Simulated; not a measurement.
Reaction: C2H4Cl2 (SMILES ClCCCl) → 2 CH2Cl (SMILES [CH2]Cl, doublet) (the C-C bond breaks)
Each species at its own B3LYP-D3(BJ)/def2-TZVP minimum, one conformer.

Property: bond dissociation energy (enthalpy at 298 K, B3LYP-D3(BJ) rigid-rotor harmonic-oscillator terms), in kcal/mol. Open shells are spin-unrestricted; no spin-orbit coupling. CBS(X,Y): correlation extrapolated as X^-3, Hartree-Fock from the larger set. A bracket is a step between two methods taken in the basis named. Functionals run without relativity, which enters their misses. '+ core + X2C': CCSD(T) terms for core correlation (cc-pwCVTZ, 1s frozen past Ne) and scalar relativity (cc-pVTZ-DK).

CCSD(T)/CBS(cc-pV(T+d)Z,cc-pV(Q+d)Z) + [CCSDT(Q) - CCSD(T)]/cc-pV(D+d)Z + core + X2C gives 87.5 kcal/mol.

Q: How far off this value is PBE/def2-TZVPD, in which direction, and which of these levels come nearer: r2SCAN/def2-TZVPD, B3LYP/def2-TZVPD, PBE0/def2-TZVPD, CCSD(T)/CBS(cc-pV(T+d)Z,cc-pV(Q+d)Z) + core + X2C?

A: PBE gives 81.3 kcal/mol, 6.2 kcal/mol below it. Differences of the others: r2SCAN/def2-TZVPD -10.1; B3LYP/def2-TZVPD -9.4; PBE0/def2-TZVPD -5.9; CCSD(T)/CBS(cc-pV(T+d)Z,cc-pV(Q+d)Z) + core + X2C 0.2 kcal/mol. Nearer than PBE: PBE0/def2-TZVPD, CCSD(T)/CBS(cc-pV(T+d)Z,cc-pV(Q+d)Z) + core + X2C.
